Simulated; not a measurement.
We consider rock-salt CdO, described by r²SCAN (PAW).

A relaxed, unreconstructed slab of the (100) face has 12 atoms, two equal faces of 11.073 Å² each and an energy of -53018.9987 eV. A bulk cell of 4 atoms with the same orientation and in-plane k mesh has -17673.3539 eV. Energies are extrapolated to zero smearing.

Settings: plane-wave cutoff 500 eV, 14×14×1 k mesh (along the axes of the cell as run), Fermi–Dirac smearing 0.05 eV, scalar-relativistic PAW data made under PBE.

Worked out: γ = (E_slab − N E_bulk per atom)/2A = [-53018.9987 − 12 × (-17673.3539/4)]/(2 × 11.073) = 0.0480 eV/Å². With 16.022 J/m² per eV/Å² this is 0.77 J/m², or 0.53 eV per surface cell and face.
